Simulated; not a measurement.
bcc Na was calculated with LDA (plane waves, PAW).

Run with plane-wave cutoff 520 eV, 22×22×22 k mesh, Fermi–Dirac smearing of the program's default width, scalar-relativistic PAW data made under PBE.

Computed at the level's own relaxed cell.

Hill averages of the elastic tensor: K = 9.1 GPa, G = 3.3 GPa. Volume 33.318 Å³/atom, mean atomic mass 22.990 u.

Work out the density, the sound velocities of a polycrystal and the elastic Debye temperature at this level.

ρ = 1.66054 × 22.990/33.318 = 1.146 g/cm³. v_l = √[(K + 4G/3)/ρ] = 3.432 km/s and v_t = √(G/ρ) = 1.697 km/s. The mean follows from 3/v_m³ = 1/v_l³ + 2/v_t³: v_m = 1.905 km/s. Θ_D = (ħ/k_B) v_m (6π²/V)^(1/3) = 76.38 K Å s/km × 1.905 × 1.2113 Å⁻¹ = 176 K, counting all atoms of the cell.
